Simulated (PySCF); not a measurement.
Predicted microwave data (PBE0/pcSseg-1 in PySCF (dipole) on a GFN2-xTB geometry, gas phase) for one isomer of C9H10N2:

| Item | Value |
| --- | --- |
| Rotational constants | A = 3365, B = 708.9, C = 589.9 MHz |
| Dipole components | \|μa\| = 2.47 D, \|μb\| = 1.83 D, \|μc\| = 0.00 D |
| Inertial defect | -6.33 u·Å² |
| κ | -0.91 |

Question: Which candidate fits, each taken in the one conformer that was computed?
A. `CC1=NN(C)C2=CC=CC=C21`
B. `[CH3:1][CH2:2][n:3]1[n:4][cH:5][c:6]2[cH:7][cH:8][cH:9][cH:10][c:11]12` with C1–C2–N3–N4 -94°
C. `[CH:1]1=[N:2][N:3]([c:4]2[cH:5][cH:6][cH:7][cH:8][cH:9]2)[CH2:10][CH2:11]1` with N2–N3–C4–C5 180°
D. DMABN, `CN(C)c1ccc(C#N)cc1`

Answer: C. It is C1=NN(c2ccccc2)CC1, a near-prolate asymmetric top, point group Cs. The candidates at the same level (rigid rotor, commonest isotopes):

```json
{"SMILES": "Cc1nn(C)c2ccccc12", "A (MHz)": "1639", "B (MHz)": "1212", "C (MHz)": "703.0", "μa (D)": "0.71", "μb (D)": "1.05", "μc (D)": "0.00", "Δ (u·Å²)": "-6.33", "point group": "Cs", "rotor": "asymmetric top"}
{"SMILES": "C1=NN(c2ccccc2)CC1", "A (MHz)": "3365", "B (MHz)": "708.9", "C (MHz)": "589.9", "μa (D)": "2.47", "μb (D)": "1.83", "μc (D)": "0.00", "Δ (u·Å²)": "-6.33", "point group": "Cs", "rotor": "near-prolate asymmetric top"}
{"SMILES": "CCn1ncc2ccccc21", "A (MHz)": "2161", "B (MHz)": "958.4", "C (MHz)": "705.0", "μa (D)": "0.16", "μb (D)": "1.72", "μc (D)": "0.04", "Δ (u·Å²)": "-44.34", "point group": "C1", "rotor": "asymmetric top"}
{"SMILES": "CN(C)c1ccc(C#N)cc1", "A (MHz)": "3513", "B (MHz)": "586.5", "C (MHz)": "505.8", "μa (D)": "7.93", "μb (D)": "0.00", "μc (D)": "0.00", "Δ (u·Å²)": "-6.37", "point group": "C2v", "rotor": "near-prolate asymmetric top"}
```

`Cc1nn(C)c2ccccc12` has B 71 % too high; `CCn1ncc2ccccc21` has A 36 % too low; `CN(C)c1ccc(C#N)cc1` has B 17 % too low. In the right answer the mirror of this Cs structure is the ab plane, so μc vanishes by symmetry. No structure here is proved a minimum.

Run times: 4 timed runs behind this (PBE0/pcSseg-1 NMR shielding; inputs of 21 atoms) took 53 to 92 s of wall time each, on one thread (processor not recorded).
